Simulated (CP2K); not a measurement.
# C3O2 (carbon suboxide): GFN2-xTB

Aim: the energy change on altering one bond length of C3O2 (carbon suboxide) at GFN2-xTB, from 2 runs. 

The calculation is run with CP2K 2026.2.

7 further runs of the same task are left out: 6 that didn't finish, 1 set aside as unsound or not needed.

**1. The structure to begin with**

The species is C3O2 (5 atoms), meant as a singlet with charge 0. As SMILES, `O=C=C=C=O`. The shape is that of a PBE0-D4/def2-TZVP optimisation.

Bond lengths: O1–C2 1.155 Å, C2–C3 1.272 Å, C3–C4 1.272 Å, C4–O5 1.157 Å. Angles: O1–C2–C3 180.0°, C2–C3–C4 180.0°, C3–C4–O5 180.0°.

**2. A single-point energy at GFN2-xTB**

Contents of molecule.pdb:

```
HETATM    1 O    MOL A   1       0.309  -2.067   1.253  1.00  0.00           O
HETATM    2 C    MOL A   1       0.166  -1.090   0.653  1.00  0.00           C
HETATM    3 C    MOL A   1       0.009  -0.015  -0.008  1.00  0.00           C
HETATM    4 C    MOL A   1      -0.147   1.060  -0.669  1.00  0.00           C
HETATM    5 O    MOL A   1      -0.288   2.038  -1.270  1.00  0.00           O
END
```

Contents of molecule.inp:

```
&force_eval
    method QUICKSTEP
    &dft
        charge 0
        multiplicity 1
        # Quickstep
        &qs
            method XTB
            eps_default 1.0E-10
            &xtb
                gfn_type TBLITE
                &tblite
                    method GFN2
                &end tblite
                check_atomic_charges F
            &end xtb
        &end qs
        # no periodic images
        &poisson
            periodic NONE
            poisson_solver ANALYTIC
        &end poisson
        # self-consistent field
        &scf
            scf_guess ATOMIC
            eps_scf 1.0E-07
            max_scf 150
            added_mos 4
            &diagonalization
                algorithm STANDARD
            &end diagonalization
            &mixing
                method DIRECT_P_MIXING
                alpha 0.4
            &end mixing
            &smear ON
                method FERMI_DIRAC
                electronic_temperature [K] 300
            &end smear
        &end scf
        # extra output
        &print
            &moments
                periodic F
                reference COM
                max_moment 1
            &end moments
            &mo ON
                energies T
                occupation_numbers T
                ndigits 6
                &each
                    qs_scf 0
                &end each
                add_last NUMERIC
            &end mo
            &hirshfeld OFF
            &end hirshfeld
        &end print
    &end dft
    &subsys
        # box in angstrom
        &cell
            abc [angstrom] 16.6 20.1 18.5
            periodic NONE
        &end cell
        &topology
            coord_file_name molecule.pdb
            coord_file_format PDB
            conn_file_format OFF
            &center_coordinates
            &end center_coordinates
        &end topology
    &end subsys
&end force_eval

&global
    project_name molecule
    run_type ENERGY
    print_level MEDIUM
&end global
```

Command:

```sh
OMP_NUM_THREADS=1 cp2k.psmp -i molecule.inp -o molecule.out
```

Output:

```text
CP2K| version string:                                       CP2K version 2026.2
[...]
 GLOBAL| Method name                                                        CP2K
[...]
 GLOBAL| Run type                                                         ENERGY
[...]
                             - Atoms:                                          5
[...]
                             - Spherical basis functions:                     20
[...]
 Number of electrons:                                                         24
[...]
  *** SCF run converged in    15 steps ***
[...]
  Fermi energy:                                                -0.32353917668462
[...]
 TB_DIPOLE| Moment [Debye]         -0.00010544      -0.01091652       0.00708405
 TB_DIPOLE| Derivative [a.u.]       0.00000000       0.00000000       0.00000000
[...]
 ENERGY| Total FORCE_EVAL ( QS ) energy [hartree]            -14.503988623233063
[...]
```

It took 0.4 s on 1 thread of Arm Neoverse N1, shared host; peak memory 0.21 GiB.

**3. The distorted shape at the same level**

Changes to molecule.pdb since step 2:

```diff
@@ -1,2 +1,2 @@
-HETATM    1 O    MOL A   1       0.309  -2.067   1.253  1.00  0.00           O
+HETATM    1 O    MOL A   1       0.424  -2.848   1.733  1.00  0.00           O
 HETATM    2 C    MOL A   1       0.166  -1.090   0.653  1.00  0.00           C
```

Contents of mol.inp:

```
&GLOBAL
  PROJECT mol
  RUN_TYPE ENERGY
  PRINT_LEVEL MEDIUM
&END GLOBAL

&FORCE_EVAL
  METHOD Quickstep
  &DFT
    &QS
      METHOD XTB
      EPS_DEFAULT 1.0E-10
      &XTB
        GFN_TYPE TBLITE
        &TBLITE
          METHOD GFN2
        &END TBLITE
        CHECK_ATOMIC_CHARGES F
      &END XTB
    &END QS
    &POISSON
      PERIODIC NONE
      POISSON_SOLVER ANALYTIC
    &END POISSON
    &SCF
      SCF_GUESS ATOMIC
      EPS_SCF 1.0E-07
      MAX_SCF 150
      ADDED_MOS 4
      &DIAGONALIZATION
        ALGORITHM STANDARD
      &END DIAGONALIZATION
      &MIXING
        METHOD DIRECT_P_MIXING
        ALPHA 0.4
      &END MIXING
      &SMEAR ON
        METHOD FERMI_DIRAC
        ELECTRONIC_TEMPERATURE [K] 300
      &END SMEAR
    &END SCF
    &PRINT
      &MOMENTS
        PERIODIC F
        REFERENCE COM
        MAX_MOMENT 1
      &END MOMENTS
      &MO ON
        ENERGIES T
        OCCUPATION_NUMBERS T
        NDIGITS 6
        &EACH
          QS_SCF 0
        &END EACH
        ADD_LAST NUMERIC
      &END MO
      &HIRSHFELD OFF
      &END HIRSHFELD
    &END PRINT
  &END DFT
  &SUBSYS
    &CELL
      ABC 16.7 20.9 19
      PERIODIC NONE
    &END CELL
    &TOPOLOGY
      COORD_FILE_NAME molecule.pdb
      COORD_FILE_FORMAT PDB
      CONN_FILE_FORMAT OFF
      &CENTER_COORDINATES
      &END CENTER_COORDINATES
    &END TOPOLOGY
  &END SUBSYS
&END FORCE_EVAL
```

Command:

```sh
OMP_NUM_THREADS=1 cp2k.psmp -i mol.inp -o mol.out
```

Output:

```text
CP2K| version string:                                       CP2K version 2026.2
[...]
 GLOBAL| Method name                                                        CP2K
[...]
 GLOBAL| Run type                                                         ENERGY
[...]
                             - Atoms:                                          5
[...]
                             - Spherical basis functions:                     20
[...]
 Number of electrons:                                                         24
[...]
  *** SCF run converged in    41 steps ***
[...]
  Fermi energy:                                                -0.40811208170601
[...]
 TB_DIPOLE| Moment [Debye]         -0.69849925       4.77053968      -2.93190589
 TB_DIPOLE| Derivative [a.u.]       0.00000000       0.00000000       0.00000000
[...]
 ENERGY| Total FORCE_EVAL ( QS ) energy [hartree]            -14.180795973766140
[...]
```

Wall time 0.44 s (1 thread of Arm Neoverse N1, shared host); peak memory 0.21 GiB.

**4. Results**

Level: GFN2-xTB.

| quantity | value |
| --- | --- |
| first shape: total energy | -14.50399 Eh |
| first shape: dipole moment (from atomic charges alone) | 0.01 D |
| first shape: HOMO energy | -11.89 eV |
| first shape: LUMO energy | -7.89 eV |
| first shape: HOMO–LUMO gap | 4.00 eV |
| distorted shape: total energy | -14.18080 Eh |
| distorted shape: dipole moment (from atomic charges alone) | 5.64 D |
| distorted shape: HOMO energy | -11.65 eV |
| distorted shape: LUMO energy | -10.56 eV |
| distorted shape: HOMO–LUMO gap | 1.09 eV |
| energy change with the O1–C2 bond stretched from 1.155 to 2.079 Å | 8.795 eV |

In words: One bond (distorted shape) is far stretched, which a spin-restricted single reference describes badly. With the O1–C2 bond stretched from 1.155 to 2.079 Å the energy rises by 8.79 eV (203 kcal/mol). The first shape isn't relaxed at this level, so the change isn't measured from a minimum. A restricted reference can't describe the breaking bond well at this length. The dipole (distorted shape) comes from point charges on the atoms alone, without atomic dipoles, so it is partial.
